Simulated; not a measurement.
Breaking the O1–H2 bond in OH (multiplicity 2 held). Energies count from the point at 0.977 Å.


Active spaces are followed from rest. Full CI gives the lowest state of the spin. Curves can end on different states.

Cores are frozen in the correlated methods.

Programs: an electronic-structure code (Gaussian basis) for Hartree–Fock, density functionals and correlated methods.

Problem. Estimate the energy at R = 3.907 Å that SC-NEVPT2 on CASSCF(7,5)/cc-pVDZ returns for this input.

Solution. 401 kJ/mol

The program is a quantum-chemistry and plane-wave code.
